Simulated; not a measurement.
## Isomers

Structures of C3H5O (charge +1), closed shell, relaxed at PBE0-D4/def2-TZVP (vibrations not checked; lower isomers may exist, and structures with a doubtful reference or unclear bonds are left out). Program: an electronic-structure code. Basis: def2-TZVPP. Cores are frozen in the correlated methods. B3LYP uses VWN-RPA correlation.

Rank them by CCSD(T) energy, lowest first, and give each one's height above the lowest. Links in brackets join atoms within 1.22 times the sum of their covalent radii (1.1 for two metals). (Judge from chemistry; the value comes from the calculation.)
A.
C₃H₅O ([CH3][CH][C][OH]), total charge +1
```
9
angstrom
C -0.1777 1.2895 -0.0520
C -0.1823 -0.0562 0.6218
C -0.5863 -1.1563 0.1218
O -1.1011 -2.1871 -0.2956
H -0.7634 1.9744 0.5640
H -0.5975 1.2483 -1.0539
H 0.8509 1.6514 -0.0950
H 0.2126 -0.1570 1.6385
H -0.5067 -2.7906 -0.7953
```
B.
C₃H₅O ([CH2][CH][CH][OH]), total charge +1
```
9
angstrom
C -0.4522 0.5826 1.2969
C -0.4997 -0.0059 0.0846
C 0.7171 -0.2178 -0.5905
O 0.8526 -0.7554 -1.7331
H -1.3544 0.7737 1.8680
H 0.4900 0.8857 1.7441
H -1.4369 -0.3125 -0.3706
H 1.6650 0.0845 -0.1466
H 0.0185 -1.0351 -2.1527
```
C.
C₃H₅O ([CH3][CH2][C][O]), total charge +1
```
9
angstrom
C -0.3794 0.4712 -1.2471
C -0.0061 -0.5130 -0.1166
C 0.3930 0.1746 1.0632
O 0.6998 0.7415 1.9703
H 0.4716 1.0903 -1.5263
H -0.6695 -0.1377 -2.1027
H -1.2205 1.0998 -0.9593
H 0.8388 -1.1664 -0.3807
H -0.8460 -1.1571 0.1838
```
D.
C₃H₅O ([CH]1[CH][OH][CH2]1), total charge +1
```
9
angstrom
C -0.4577 0.6269 -0.8372
C 0.5807 0.5566 -0.0324
C -0.0459 -0.5019 0.8082
O -1.2200 -0.4554 -0.1868
H -0.8627 1.0877 -1.7253
H 1.5447 1.0387 -0.0042
H -2.0793 -0.1963 0.1986
H 0.3629 -1.5106 0.7718
H -0.4075 -0.2257 1.7987
```

Computed: C (0.00 kcal/mol), B (11.70 kcal/mol), A (39.81 kcal/mol), D (45.50 kcal/mol). Heights count from the lowest.

Do PBE-D4, r2SCAN-D4, PBE0-D4, B3LYP-D4, wB97M-V, HF, MP2 give the same order? (Judge from chemistry; the calculation decides.)

The calculation gives: All do.

The T1 diagnostic stays at or below 0.018.

For scale, one of the runs: CCSD(T)/def2-TZVPP, 194 basis functions, launched by `dft run in.yaml --threads 2 --pin off --events-out ev --progress --plain --max-ram 4352MiB`. The run took 60 s on 2 CPU threads of an Arm Neoverse V2 (shared host), with 2.3 GiB of host memory at its peak.
